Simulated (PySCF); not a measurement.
Molecules (atom-mapped SMILES):
1. `[F:1][CH2:2][C:3]1=[CH:4][CH2:5]1`
2. `[F:1][C@H:2]1[CH:3]=[CH:4][CH2:5]1`

Couplings at B3LYP/pcJ-1, PySCF 2.14.0 with density-fitted response routines, geometries GFN2-xTB, gas phase, one conformer each, non-relativistic.

List the couplings to ¹⁹F of 5 Hz or more (2 Hz over four bonds), one row for each set of pairs made equivalent by symmetry, fast rotation or ring inversion, averaged. Isotopes: ¹³C, ¹⁹F, ¹H; all four Ramsey terms are included.

Results:


| molecule | pair | bonds | J (Hz) |
| --- | --- | --- | --- |
| 1 | F1, C2 | 1 | -232.7 |
| 1 | F1, H(C2) | 2 | 53.6 |
| 1 | F1, C3 | 2 | 21.9 |
| 1 | F1, C4 | 3 | 8.5 |
| 1 | F1, C5 | 3 | 8.5 |
| 1 | F1, H(C4) | 4 | 6.0 |
| 2 | F1, C2 | 1 | -269.2 |
| 2 | F1, H(C2) | 2 | 62.1 |
| 2 | F1, C5 | 2 | 20.4 |
| 2 | F1, C3 | 2 | 16.7 |
| 2 | F1, C4 | 3 | 14.9 |
| 2 | F1, H(C5) | 3 | 7.9 |
| 2 | F1, H(C4) | 4 | 5.4 |

One-bond C–F values run tens of Hz too large at this level.

Cost: two timed runs behind this (B3LYP/pcJ-1 indirect spin-spin coupling; inputs of 10 atoms) took 26 s of wall time each, on one thread of Arm Neoverse N1. The hosts were shared with other jobs.
